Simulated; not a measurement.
Input:

Input:
```yaml
crystal:
  periodic: [false, false, false]
  atoms:
    - {symbol: O, position_ang: [0.00099809, 0.01389308, 1.14711140]}
    - {symbol: C, position_ang: [0.00924645, 1.12452499, 0.24677396]}
    - {symbol: C, position_ang: [-0.00831003, -1.06235820, 0.31731738]}
    - {symbol: C, position_ang: [0.00561935, 0.80061591, -1.07178213]}
    - {symbol: C, position_ang: [-0.00608590, -0.66131746, -0.98413576]}
    - {symbol: H, position_ang: [0.01719716, 2.05952955, 0.79186404]}
    - {symbol: H, position_ang: [-0.01570943, -2.02795876, 0.80476096]}
    - {symbol: H, position_ang: [-0.01229172, -1.35150690, -1.82255693]}
basis:
  gaussian:
    orbitals: def2-TZVPD
hamiltonian:
  xc: {name: BHLYP}
total_charge: -1
output: {forces: true}
```

Task: Predict the final energy.

Result: -229.32518 Eh (BHLYP/def2-TZVPD). The basis has 215 functions.
